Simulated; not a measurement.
Fluorite CdF2, relaxed (plane waves) with several semilocal functionals. Each gives its own volume and its own elastic constant C11:

```
level   V0 (Å³/atom)  elastic constant C11 (GPa)   ln V0  ln C11
------  ------------  --------------------------  ------  ------
LDA           12.388                       205.2  2.5167  5.3240
PBEsol        13.004                       182.5  2.5653  5.2068
PBE           13.725                       163.7  2.6192  5.0980
```

**Question.** Fit a straight line to ln C11 against ln V0. What does it predict for r²SCAN, whose volume is 13.034 Å³/atom?

**Answer.** With x = ln V0 and y = ln C11: means 2.56707 and 5.20960; Σ(Δx Δy) = -0.01158, Σ(Δx²) = 0.005258, so the slope is -2.20. At x = 2.5676 the line gives y = 5.20960 + (-2.20) × (2.5676 − 2.56707) = 5.2084, or 182.8 GPa. The run with r²SCAN gives 191.2 GPa, +4.6 % from the line. The rows used scatter about it by up to 0.7 %, while the largest value lies 25 % above the smallest.

The program's density-functional and Hartree–Fock values are scalar-relativistic unless marked +SOC, with PAW data made under PBE.

The program is a code for electronic structure.
